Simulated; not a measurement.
# What each rung costs, and what it gives

The pair of N2 (SMILES N#N, atoms 1–2) and CH2O2 (SMILES OC=O, atoms 3–7), both closed shells, in one local arrangement (a lower one may exist), relaxed at PBE0-D4/def2-TZVP:

```json
{"atom": "N1", "x (Å)": "0.1180", "y (Å)": "-0.1118", "z (Å)": "-2.2538"}
{"atom": "N2", "x (Å)": "0.5839", "y (Å)": "-0.6431", "z (Å)": "-3.0819"}
{"atom": "O3", "x (Å)": "-0.7132", "y (Å)": "0.8219", "z (Å)": "0.6656"}
{"atom": "C4", "x (Å)": "-0.0042", "y (Å)": "-0.0115", "z (Å)": "1.4257"}
{"atom": "O5", "x (Å)": "0.7307", "y (Å)": "-0.8623", "z (Å)": "1.0186"}
{"atom": "H6", "x (Å)": "-0.5216", "y (Å)": "0.6088", "z (Å)": "-0.2624"}
{"atom": "H7", "x (Å)": "-0.1937", "y (Å)": "0.1978", "z (Å)": "2.4883"}
```

Interaction energies are counterpoise-corrected; the time is that of the whole pair.

Basis: as named in each row; cores frozen in the correlated methods. B3LYP uses VWN-RPA correlation. Extrapolation: Hartree–Fock as exp(−7.88 √X), correlation as X^−2.97.

Times are rough, for one single point on 4 threads of a shared host (Intel Xeon 6975P-C).

The estimate by CCSD(T) at an estimated basis limit (MP2 extrapolated from triple and quadruple zeta, plus CCSD(T) − MP2 in triple zeta) is -1.92 kcal/mol.

```json
{"method": "HF", "basis": "STO-3G", "time (s)": "under 1", "interaction energy (kcal/mol)": "-0.85", "method less estimate": "1.08"}
{"method": "PBE-D4", "basis": "STO-3G", "time (s)": "under 1", "interaction energy (kcal/mol)": "-2.87", "method less estimate": "-0.95"}
{"method": "SPW92", "basis": "def2-SVP", "time (s)": "under 1", "interaction energy (kcal/mol)": "-3.68", "method less estimate": "-1.76"}
{"method": "PBE-D4", "basis": "def2-SVP", "time (s)": "under 1", "interaction energy (kcal/mol)": "-2.50", "method less estimate": "-0.58"}
{"method": "B3LYP-D4", "basis": "6-31G", "time (s)": "under 1", "interaction energy (kcal/mol)": "-3.11", "method less estimate": "-1.19"}
{"method": "PBE0-D4", "basis": "def2-SVP", "time (s)": "under 1", "interaction energy (kcal/mol)": "-2.34", "method less estimate": "-0.42"}
{"method": "PBE-D4", "basis": "def2-TZVPPD", "time (s)": "under 1", "interaction energy (kcal/mol)": "-2.17", "method less estimate": "-0.25"}
{"method": "wB97M-V", "basis": "def2-SVP", "time (s)": "under 1", "interaction energy (kcal/mol)": "-2.24", "method less estimate": "-0.32"}
{"method": "CCSD(T)", "basis": "def2-SVP", "time (s)": "1", "interaction energy (kcal/mol)": "-1.53", "method less estimate": "0.39"}
{"method": "revPBE-D4", "basis": "def2-TZVPPD", "time (s)": "1", "interaction energy (kcal/mol)": "-1.56", "method less estimate": "0.37"}
{"method": "BLYP-D4", "basis": "def2-TZVPPD", "time (s)": "1", "interaction energy (kcal/mol)": "-1.74", "method less estimate": "0.18"}
{"method": "PBE0-D4", "basis": "def2-TZVPPD", "time (s)": "1", "interaction energy (kcal/mol)": "-2.01", "method less estimate": "-0.09"}
{"method": "B3LYP-D4", "basis": "def2-TZVPPD", "time (s)": "1", "interaction energy (kcal/mol)": "-1.89", "method less estimate": "0.03"}
{"method": "HSE06-D4", "basis": "def2-TZVPPD", "time (s)": "1", "interaction energy (kcal/mol)": "-2.01", "method less estimate": "-0.09"}
{"method": "r2SCAN-D4", "basis": "def2-TZVPPD", "time (s)": "2", "interaction energy (kcal/mol)": "-1.84", "method less estimate": "0.08"}
{"method": "B97M-V", "basis": "def2-TZVPPD", "time (s)": "3", "interaction energy (kcal/mol)": "-2.04", "method less estimate": "-0.12"}
{"method": "wB97X-V", "basis": "def2-TZVPPD", "time (s)": "3", "interaction energy (kcal/mol)": "-1.89", "method less estimate": "0.03"}
{"method": "B2PLYP", "basis": "def2-TZVPPD", "time (s)": "3", "interaction energy (kcal/mol)": "-1.45", "method less estimate": "0.47"}
{"method": "wB97M-V", "basis": "def2-TZVPPD", "time (s)": "4", "interaction energy (kcal/mol)": "-1.81", "method less estimate": "0.11"}
{"method": "MP2", "basis": "def2-QZVPPD", "time (s)": "7", "interaction energy (kcal/mol)": "-1.99", "method less estimate": "-0.07"}
{"method": "CCSD(T)", "basis": "def2-TZVPPD", "time (s)": "26", "interaction energy (kcal/mol)": "-1.77", "method less estimate": "0.15"}
```

The T1 diagnostic stays at or below 0.017.
